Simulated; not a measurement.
Input file for the program: R-B3LYP/def2-TZVPPD on CHN (SMILES C#N) with ghost functions. Files ending in .json are basis or fitting sets from the Basis Set Exchange.

Input:
```yaml
crystal:
  periodic: [false, false, false]
  atoms:
    - {symbol: C, position_ang: [-1.24173655, 1.04102897, 0.17973314]}
    - {symbol: N, position_ang: [-1.98824096, 1.38178261, -0.62158182]}
    - {symbol: H, position_ang: [-0.54110061, 0.72179297, 0.93158787]}
basis:
  gaussian:
    orbitals: def2-TZVPPD.json
    ghost_atoms:
      - {symbol: O, position_ang: [0.74738692, 0.10192979, 2.37386267]}
      - {symbol: Si, position_ang: [0.30835326, -0.82291889, 3.68772311]}
      - {symbol: H, position_ang: [1.66674868, 0.36897394, 2.29094090]}
      - {symbol: H, position_ang: [1.05209503, -2.10339029, 3.70245523]}
      - {symbol: H, position_ang: [-1.13649673, -1.06119779, 3.51609245]}
      - {symbol: H, position_ang: [0.57244258, -0.09987054, 4.95279636]}
hamiltonian:
  xc: {name: B3LYP}
scf: {lower_state_search: off}
```

It printed:

```
Functional definition: B3LYP
[...]
these checks for a lower state are left out or cut short: stability, starts, cluster_reference, orbital_swaps, neighbouring_geometries, increment
integrals: 0.15 GiB planned
1104 factors; their error is unknown
mean field: 1.23 GiB planned
mean field evaluation 1: about -2539.4149 eV, gradient 4.4e1 eV
mean field evaluation 2: about -2530.9876 eV, gradient 7.3e1 eV
mean field evaluation 4: about -2543.2960 eV, gradient 2.3e0 eV
mean field evaluation 8: about -2543.3102 eV, gradient 2.6e-2 eV
mean field -2543.31017304 eV, -93.4649249418 hartree, gradient 4.5e-6 eV, S^2 0.000000; 0 other end points of the search recorded, 0 dependent functions left out
reference -2543.31035743 eV, -93.4649317177 hartree; 7, 7 occupied and 240, 240 virtual orbitals, 1104 factors
Total energy: -2543.31035743 eV, -93.4649317177 hartree
Checks for a lower state left out: stability, starts, cluster_reference, orbital_swaps, neighbouring_geometries, increment
```

Self-consistency was reached.

Cost: about 4 core-seconds (a rough figure).
